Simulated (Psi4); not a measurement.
# [C3H3]+ (SMILES c1c[cH+]1): wB97X-D/def2-TZVPD (sweep point 4)

Aim: the vertical singlet–triplet gap of [C3H3]+ at wB97X-D/def2-TZVPD (sweep point 4), from 2 runs. 

Program for the calculation: Psi4 1.11.

## 1. Starting point

[C3H3]+: 6 atoms, total charge +1, spin state singlet. As SMILES, `c1c[cH+]1`. Geometry: relaxed at GFN2-xTB.

Bond lengths: C1–C2 1.378 Å, C1–C3 1.378 Å, C2–C3 1.378 Å, C1–H4 1.073 Å, C2–H5 1.073 Å, C3–H6 1.074 Å. Angles: C1–C2–C3 60.0°, C2–C1–C3 60.0°, C1–C3–C2 60.0°, C1–C2–H5 150.2°, C3–C2–H5 149.8°, C2–C1–H4 149.9°, C3–C1–H4 150.0°, C1–C3–H6 149.9°, C2–C3–H6 150.1°.

## 2. A single-point energy at wB97X-D/def2-TZVPD (sweep point 4)

run.py

```python
import psi4

psi4.set_memory('1600 MB')
psi4.set_num_threads(1)
psi4.core.set_output_file('psi4.out', False)

geom = psi4.geometry("""
1 1
C     -0.725910    -0.089840    -0.313190
C      0.609880     0.210450    -0.465460
C      0.115570    -0.120790     0.777310
H     -1.705470    -0.208980    -0.735780
H      1.435560     0.494820    -1.089740
H      0.270370    -0.285670     1.826850
symmetry c1
""")

options = {'puream': True, 'scf_type': 'pk', 'dft_radial_points': 99, 'dft_spherical_points': 590}
psi4.set_options(options)

energy_value = psi4.energy('wb97x-d/def2-TZVPD')
print('E =', round(energy_value, 9))
for k, v in sorted(psi4.core.scalar_variables().items()):
    print(f'{k:45s} {v:18.10f}')
```

Run with:

```bash
$ python run.py
```

psi4.out:

```text
[...]
  Running in c1 symmetry.
[...]
  Nuclear repulsion =   58.886584929216035
[...]
  Multiplicity = 1
[...]
  Nalpha       = 10
  Nbeta        = 10
[...]
    Number of basis functions: 138
[...]
   @RKS iter   1:  -115.68353819469478   -2.23013e-01   2.35258e-03 DIIS/ADIIS
[...]
   @RKS iter   6:  -115.73023018481109   -1.22970e-08   5.61632e-07 DIIS
[...]
    Orbital Energies [Eh]
    ---------------------
    Doubly Occupied:
       1A    -10.626274     2A    -10.625262     3A    -10.625221
       4A     -1.310152     5A     -0.952927     6A     -0.952825
       7A     -0.890305     8A     -0.740043     9A     -0.720423
      10A     -0.720093
[...]
  @RKS Final Energy:  -115.73023018481109
   => Energetics <=
    Nuclear Repulsion Energy =             58.8865849292160348
    One-Electron Energy =                -264.9576033204110672
    Two-Electron Energy =                 102.0334922784971781
    DFT Exchange-Correlation Energy =     -11.6919255150166030
    Empirical Dispersion Energy =          -0.0007785570966367
    VV10 Nonlocal Energy =                  0.0000000000000000
    Total Energy =                       -115.7302301848110915
[...]
 Multipole Moments:
 ------------------------------------------------------------------------------------
     Multipole            Electronic (a.u.)      Nuclear  (a.u.)        Total (a.u.)
 ------------------------------------------------------------------------------------
 L = 1.  Multiply by 2.5417464519 to convert [e a0] to [Debye]
 Dipole X            :         -0.0003782            0.0007956            0.0004174
 Dipole Y            :         -0.0002345            0.0003027            0.0000682
 Dipole Z            :         -0.0012151            0.0023091            0.0010940
 Magnitude           :                                                    0.0011729
[...]
```

On the terminal:

```text
E = -115.730230185
CURRENT ENERGY                                   -115.7302301848
CURRENT REFERENCE ENERGY                         -115.7302301848
DD SOLVATION ENERGY                                 0.0000000000
DFT FUNCTIONAL TOTAL ENERGY                      -115.7294516277
DFT TOTAL ENERGY                                 -115.7302301848
DFT VV10 ENERGY                                     0.0000000000
DFT XC ENERGY                                     -11.6919255150
DISPERSION CORRECTION ENERGY                       -0.0007785571
GRID ELECTRONS ALPHA                                9.9999999615
GRID ELECTRONS BETA                                 9.9999999615
GRID ELECTRONS TOTAL                               19.9999999231
NUCLEAR REPULSION ENERGY                           58.8865849292
ONE-ELECTRON ENERGY                              -264.9576033204
PCM POLARIZATION ENERGY                             0.0000000000
PE ENERGY                                           0.0000000000
SCF ITERATION ENERGY                             -115.7302301848
SCF ITERATIONS                                      6.0000000000
SCF TOTAL ENERGY                                 -115.7302301848
TWO-ELECTRON ENERGY                               102.0334922785
WB97X-D DISPERSION CORRECTION ENERGY               -0.0007785571
XC GRID RADIAL POINTS                              99.0000000000
XC GRID SPHERICAL POINTS                          590.0000000000
XC GRID TOTAL POINTS                           338296.0000000000
```

It took 26 s on 1 thread of AMD EPYC 9R45 (Zen 5), shared host; peak memory 1.1 GiB.

## 3. The triplet at the same level

job.py

```python
import psi4

psi4.set_memory('1600 MB')
psi4.set_num_threads(1)
psi4.core.set_output_file('output.dat', False)

geom = psi4.geometry("""
1 3
C     -0.725910    -0.089840    -0.313190
C      0.609880     0.210450    -0.465460
C      0.115570    -0.120790     0.777310
H     -1.705470    -0.208980    -0.735780
H      1.435560     0.494820    -1.089740
H      0.270370    -0.285670     1.826850
units angstrom
symmetry c1
""")

options = {'basis': 'def2-TZVPD', 'reference': 'uks', 'puream': True, 'scf_type': 'pk', 'dft_radial_points': 99, 'dft_spherical_points': 590, 'maxiter': 150}
psi4.set_options(options)

result = psi4.energy('WB97X-D', molecule=geom)
print('E =', round(result, 9))
```

Run with:

```bash
$ python job.py
```

output.dat:

```text
[...]
  Running in c1 symmetry.
[...]
  Nuclear repulsion =   58.886584929216035
[...]
  Multiplicity = 3
[...]
  Nalpha       = 11
  Nbeta        = 9
[...]
    Number of basis functions: 138
[...]
   @UKS iter   1:  -115.41270755804364    4.78181e-02   2.55366e-03 DIIS/ADIIS
[...]
   @UKS iter  20:  -115.48311731944378   -1.36461e-07   6.24950e-07 DIIS
[...]
   @S^2 Observed:                2.044353292E+00
[...]
    Orbital Energies [Eh]
    ---------------------
    Alpha Occupied:
       1A    -10.654746     2A    -10.633988     3A    -10.633326
       4A     -1.353433     5A     -0.991231     6A     -0.978102
       7A     -0.913107     8A     -0.781519     9A     -0.776776
      10A     -0.740276    11A     -0.481795
    Alpha Virtual:
      12A     -0.238224    13A     -0.089904    14A     -0.084641
      15A     -0.084525    16A     -0.059023    17A     -0.044721
      18A     -0.005252    19A     -0.002035    20A      0.012167
      21A      0.024532    22A      0.028410    23A      0.063070
      24A      0.064422    25A      0.066393    26A      0.125662
[...]
  @UKS Final Energy:  -115.48311731944378
   => Energetics <=
    Nuclear Repulsion Energy =             58.8865849292160348
    One-Electron Energy =                -264.4416981785930716
    Two-Electron Energy =                 101.7610022796739884
    DFT Exchange-Correlation Energy =     -11.6882277926440992
    Empirical Dispersion Energy =          -0.0007785570966367
    VV10 Nonlocal Energy =                  0.0000000000000000
    Total Energy =                       -115.4831173194437781
[...]
 Multipole Moments:
 ------------------------------------------------------------------------------------
     Multipole            Electronic (a.u.)      Nuclear  (a.u.)        Total (a.u.)
 ------------------------------------------------------------------------------------
 L = 1.  Multiply by 2.5417464519 to convert [e a0] to [Debye]
 Dipole X            :         -0.2093091            0.0007956           -0.2085134
 Dipole Y            :         -0.0252946            0.0003027           -0.0249919
 Dipole Z            :         -0.0931090            0.0023091           -0.0907998
 Magnitude           :                                                    0.2287948
[...]
```

On the terminal:

```text
E = -115.483117319
```

It took 89 s on 1 thread of AMD EPYC 9R45 (Zen 5), shared host; peak memory 1.1 GiB.

## 4. What came out

Level: wB97X-D/def2-TZVPD (sweep point 4).

| quantity | value |
| --- | --- |
| singlet: total energy | -115.73023 Eh |
| singlet: HOMO energy | -19.59 eV |
| singlet: LUMO energy | -5.94 eV |
| singlet: HOMO–LUMO gap | 13.65 eV |
| singlet: dispersion energy | -2.04 kJ/mol |
| triplet: total energy | -115.48312 Eh |
| triplet: HOMO energy (highest over α and β) | -13.11 eV |
| triplet: LUMO energy (lowest over α and β) | -12.78 eV |
| triplet: dispersion energy | -2.04 kJ/mol |
| triplet: ⟨S²⟩ | 2.044 |
| vertical energy of the triplet above the singlet | 6.724 eV |

**Reading.** At this shape the triplet lies 6.72 eV (649 kJ/mol) above the singlet.
